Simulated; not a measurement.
# Litharge PbO

All values below come from RPBE (plane waves, PAW).

Numerical settings: plane-wave cutoff 520 eV, 8×8×8 k mesh, Fermi–Dirac smearing 0.01 eV, scalar-relativistic PAW data made under PBE.

Cell (relaxed at this level):

PbO is modelled in the tetragonal space group P4/nmm, origin choice 1 (No. 129), Pearson symbol tP4. Conventional cell: a = b = 4.1128 Å, c = 7.8419 Å, α = β = γ = 90.00°. Pb on 2c is coordinated by 4 O at 2.376 Å. O on 2a sees 4 Pb at 2.376 Å (tetrahedral). (Neighbours: up to the widest gap in distance over summed covalent radii, below 1.35, at either atom; cation-cation and far metal-metal contacts left out.)

```
Quantity    Value
--------  -------
band gap  1.95 eV
```

Note: RPBE has no dispersion term and barely binds the layers of litharge, so the relaxed c axis is far longer than in the real crystal. The band gap is that of these nearly separate layers, not of litharge at its real layer spacing.

Spin–orbit coupling is not included; with these elements it can move the gap by several tenths of an eV or more.

Static lattice: no zero-point or thermal effects.

Cost on a shared machine: around 15 core-minutes (rough).
